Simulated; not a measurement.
in.yaml

```yaml
crystal:
  periodic: [false, false, false]
  atoms:
    - {symbol: Hf, position_ang: [0.000000, 0.000000, 0.169211]}
    - {symbol: N, position_ang: [0.000000, 0.000000, -1.812192]}
    - {symbol: H, position_ang: [0.000000, -0.832054, -2.390843]}
    - {symbol: H, position_ang: [0.000000, 0.832054, -2.390843]}
basis:
  gaussian: {orbitals: def2-mTZVP}
magnetization: {spin_polarized: false, initial_magnetization: 1}
correlation: {active_space: {ras: {orbitals: [9, 1, 50], electrons: 19, max_holes: 2, max_particles: 2}, fixed_orbitals: true}}
```

```sh
$ dft run in.yaml --threads 1 --pin off --events-out ev --progress --plain --max-ram 2393MiB
```

Output:

```
630 factors; integrals over basis functions are off by at most 1.0e-3 eV
mean field evaluation 1: about -2798.5604 eV, gradient 4.3e1 eV
mean field evaluation 2: about -2798.5644 eV, gradient 4.3e1 eV
mean field evaluation 4: about -2803.4594 eV, gradient 2.8e0 eV
mean field evaluation 8: about -2803.5373 eV, gradient 1.3e-1 eV
mean field evaluation 16: about -2803.5377 eV, gradient 2.5e-6 eV
mean field evaluation 32: about -2803.5377 eV, gradient 2.5e-2 eV
mean field evaluation 64: about -2803.5377 eV, gradient 3.4e-2 eV
mean field evaluation 96: about -2802.7710 eV, gradient 6.4e-1 eV
mean field evaluation 128: about -2803.5397 eV, gradient 7.3e-2 eV
mean field evaluation 160: about -2803.5356 eV, gradient 3.9e-4 eV
mean field evaluation 192: about -2803.5356 eV, gradient 2.9e-6 eV
mean field evaluation 224: about -2803.5377 eV, gradient 2.5e-6 eV
mean field -2803.53771464 eV, -103.0281107070 hartree, gradient 2.5e-6 eV, S^2 0.750000; 22 other end points of the search recorded, 0 dependent functions left out
reference -2803.53771464 eV, -103.0281107070 hartree; 11, 10 occupied and 50, 51 virtual orbitals, 630 factors
state -2813.36355058 eV, -103.3892035174 hartree
Total energy: -2813.36355058 eV, -103.3892035174 hartree
```

Ran on 1 thread of Arm Neoverse V1, shared host: 51 s wall, 0.25 GiB peak host memory.
